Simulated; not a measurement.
```xyz
9

O    -1.1394   -1.0931   -0.0734
C    -0.3614   -0.0818   -0.5699
Cl    0.8149   -0.6903   -1.8117
C     0.4006    0.6453    0.5138
F     1.0938   -0.2742    1.2729
H    -0.5920   -1.6308    0.5123
H    -1.0085    0.6109   -1.1074
H     1.1065    1.3626    0.0933
H    -0.3145    1.1513    1.1702
```

The species carries charge 0 and has multiplicity 1.

(1) List the r2SCAN/def2-TZVPP orbital energies in eV (the Gaussian-basis code of the program). (An estimate is asked.)

Answers

(1) The program gave: Occupied: -2753.16, -666.59, -516.81, -276.49, -275.70, -254.54, -193.14, -192.91, -192.90, -32.16, -28.37, -22.10, -19.57, -16.80, -14.07, -13.63, -13.23, -12.12, -11.62, -10.05, -9.39, -9.00, -8.05, -7.52, -7.47. Lowest empty: -0.21, 0.61, 1.60, 2.25, 2.67, 3.03, 3.76, 3.92.
